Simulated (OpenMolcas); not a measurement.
# C5H6 (Cyclopropylacetylene) at RGE2/ANO-S-VDZP

Aim: the vertical electron affinity of C5H6 (Cyclopropylacetylene) at RGE2/ANO-S-VDZP, from 2 runs. 

Program for the calculation: OpenMolcas 26.06.

**1. The system as given**

The species is C5H6 (11 atoms), meant as a singlet with charge 0. As SMILES, `C#CC1CC1`. The coordinates come from a GFN2-xTB relaxation.

Bond lengths: C1–C2 1.198 Å, C2–C3 1.428 Å, C3–C4 1.507 Å, C3–C5 1.507 Å, C4–C5 1.494 Å, C1–H6 1.048 Å, C3–H7 1.084 Å, C4–H8 1.080 Å, C4–H9 1.080 Å, C5–H10 1.080 Å, C5–H11 1.080 Å. Some angles: C1–C2–C3 179.8°, C2–C3–C4 119.2°, C2–C3–C5 119.2°, C4–C3–C5 59.5°, C3–C4–C5 60.3°, C3–C5–C4 60.3°, C2–C1–H6 179.9°, C2–C3–H7 113.7°, C4–C3–H7 117.5°, C5–C3–H7 117.5°.

**2. The energy at RGE2/ANO-S-VDZP**

Contents of struct.xyz:

```xyz
11

C     -0.876620     2.323460     0.191590
C     -0.252010     1.304720     0.275870
C      0.491980     0.089500     0.370560
C     -0.243570    -1.225240     0.354640
C      0.572210    -0.818370    -0.829130
H     -1.423990     3.214670     0.119190
H      1.370550     0.164420     1.001710
H      0.122740    -2.016780     0.990860
H     -1.319000    -1.196270     0.265030
H      1.506050    -1.326860    -1.016040
H      0.051650    -0.513250    -1.724270
```

Contents of job.inp:

```
* C5H6 Kohn-Sham DFT
&GATEWAY
Coord = struct.xyz
Basis = ANO-S-VDZP
Group = NoSym
&SEWARD
GridInput
Grid=SG1Grid
End of Grid
&SCF
KSDFT = RGE2
PrOrbitals = 1 1
```

On the command line:

```
$ export MOLCAS_MEM=1860
$ pymolcas job.inp > job.log
```

The program printed:

```text
--- Start Module: gateway ---
[...]
--- Stop Module: gateway /rc=_RC_ALL_IS_WELL_ ---
--- Start Module: seward ---
[...]
      Basis functions          100
--- Stop Module: seward /rc=_RC_ALL_IS_WELL_ ---
[...]
--- Start Module: scf ---
[...]
       Convergence after  16 Iterations
[...]
::    Total KS-DFT energy                            -193.1530287306
[...]
      Total spin, S                                     0.0000000000
[...]
      Total electronic charge=   36.000000
      Total            charge=   -0.000000
[...]
      Dipole Moment (debye):
      Origin of the operator (angstrom)=   -0.0513    0.2786    0.0605
                   X=  3.8059E-01               Y= -1.0474E+00               Z= -9.8340E-02           Total=  1.1187E+00
      Quadrupole Moment (debye*angstrom):
[...]
--- Stop Module: scf /rc=_RC_ALL_IS_WELL_ ---
[...]
```

It took 18 s on 1 thread of Intel Xeon 6975P-C (Granite Rapids), shared host; peak memory 0.56 GiB.

**3. The doublet anion, same level**

struct.xyz is that of step 2.

Contents of job.input:

```
>>> EXPORT MOLCAS_PRINT=2

&GATEWAY
  Coord
  struct.xyz
  Basis
  ANO-S-VDZP
  Group
  NoSym

&SEWARD
  GridInput
  Grid=SG1Grid
  End of Grid

&SCF
  UHF
  Charge
  -1
  Spin
  2
  KSDFT
  RGE2
  PrOrbitals
  1 1
```

On the command line:

```
$ export MOLCAS_MEM=1860
$ pymolcas job.input > job.log
```

The program printed:

```text
--- Start Module: gateway ---
[...]
--- Stop Module: gateway /rc=_RC_ALL_IS_WELL_ ---
--- Start Module: seward ---
[...]
      Basis functions          100
--- Stop Module: seward /rc=_RC_ALL_IS_WELL_ ---
[...]
--- Start Module: scf ---
[...]
       Convergence after  23 Iterations
[...]
::    Total KS-DFT energy                            -193.0738580155
[...]
      Total spin, S                                     0.5002990183
[...]
      Total electronic charge=   37.000000
      Total            charge=   -1.000000
[...]
      Dipole Moment (debye):
      Origin of the operator (angstrom)=   -0.0513    0.2786    0.0605
                   X= -1.5786E+00               Y=  1.5008E+00               Z= -5.7394E-01           Total=  2.2525E+00
      Center of Charge (angstrom)
[...]
--- Stop Module: scf /rc=_RC_ALL_IS_WELL_ ---
[...]
```

It took 24 s on 1 thread of Intel Xeon 6975P-C (Granite Rapids), shared host; peak memory 0.56 GiB.

**4. Outcome**

Level: RGE2/ANO-S-VDZP.

| quantity | value |
| --- | --- |
| singlet C5H6: total energy | -193.15303 Eh |
| singlet C5H6: dipole moment | 1.12 D |
| singlet C5H6: HOMO energy | -6.00 eV |
| singlet C5H6: LUMO energy | 0.01 eV |
| singlet C5H6: HOMO–LUMO gap | 6.01 eV |
| doublet anion: total energy | -193.07386 Eh |
| doublet anion: HOMO energy (highest over α and β) | 4.13 eV |
| doublet anion: LUMO energy (lowest over α and β) | 4.58 eV |
| doublet anion: ⟨S²⟩ | 0.751 |
| vertical electron affinity (to the doublet anion) | -2.154 eV |

What this shows: The anion lies 2.15 eV (208 kJ/mol) above the neutral: the electron isn't bound at this level, and such a value depends on the basis. Without diffuse functions anions come out too high. Mulliken charges (doublet anion) run from -0.47 on C1 to +0.17 on H6; they depend strongly on the basis. The HOMO (doublet anion) lies at positive energy, 4.13 eV, as semi-local functionals often give for anions; only total energies tell whether the electron is bound.
